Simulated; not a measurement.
Job for the program: U-CCSD(T)/cc-pVTZ on H2O (SMILES O), a point of a bond scan (R = 3.081 Å).

Input:
```yaml
crystal:
  periodic: [false, false, false]
  atoms:
    - {symbol: O, position_ang: [-0.00055017, 0.11688585, 0.00000000]}
    - {symbol: H, position_ang: [-2.43977020, -1.76481037, 0.00000000]}
    - {symbol: H, position_ang: [0.76720777, -0.46394262, 0.00000000]}
basis:
  gaussian:
    orbitals: cc-pVTZ
correlation: {method: ccsd_t, electrons: outside_noble_gas}
scf: {omitted_lower_state_checks: [cluster_reference]}
magnetization: {spin_polarized: true, initial_magnetization: 0}
```

Question: Give the final energy of this run.

Answer: -76.1379 hartree (reference determinant -75.9194, T1 diagnostic 0.007). Its determinant has ⟨S²⟩ = 1.00, a mixture of spin states.

Question: How many basis functions does it have, and what does it roughly cost on one machine?

Answer: 58 functions; very roughly 5 core-seconds.
